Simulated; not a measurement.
C₄H₅FO, SMILES C/C(F)=C/C=O, a comparison of dispersion corrections

Computed with the program's Python interface.

Typed at the interpreter:
```pycon
>>> import dft as az
>>> from rdkit import Chem
>>> from rdkit.Chem import AllChem
>>> # a force-field geometry from the SMILES
>>> rd = Chem.AddHs(Chem.MolFromSmiles("C/C(F)=C/C=O"))
>>> AllChem.EmbedMolecule(rd, randomSeed=654)
0
>>> AllChem.UFFOptimizeMolecule(rd)
0
>>> mol = az.Crystal.molecule()
>>> for atom, xyz in zip(rd.GetAtoms(), rd.GetConformer().GetPositions()):
...     mol = mol.atom(atom.GetSymbol(), xyz.round(5).tolist())
...
>>> calculation = mol.calculation().basis(gaussian="def2-SVP")
>>> for name in ["b3lyp", "r2scan"]:
...     for correction in ("d3bj", "d4"):
...         data = calculation.functional(name, dispersion=correction).run(threads=1, pin="off").report
...         print(f"{name:8s} {correction:5s} total {data['free_energy_ev']:.5f} eV, of which dispersion {1000 * data['dispersion']['energy']['ev']:.2f} meV")
...
b3lyp    d3bj  total -8985.99512 eV, of which dispersion -348.22 meV
b3lyp    d4    total -8985.95474 eV, of which dispersion -307.84 meV
DeckWarning: the engine holds no damping parameters fitted to this dispersion correction and functional, so the run takes those fitted to r2scan beside the three-body term, which d3bj leaves out (hamiltonian.dispersion, under Limitations)
r2scan   d3bj  total -8980.87289 eV, of which dispersion -57.08 meV
r2scan   d4    total -8980.86558 eV, of which dispersion -49.77 meV
```

Reading the output:
- Total energies depend on the basis set; only differences at equal settings carry meaning.
- Warnings are shown shortened and without file and line.
- The geometry is a force-field or estimated start, not a minimum of this method, and the basis set is short of its limit. D4 holds the three-body term, and d3bj doesn't.
- b3lyp holds the VWN-RPA fit, as in Gaussian; the form of ORCA and Turbomole is b3lyp5.
- A dispersion term here runs with damping parameters fitted for another variant or functional.
- The whole script took 20 s on 1 thread of Arm Neoverse V1, on a shared host, peak memory 0.31 GiB.
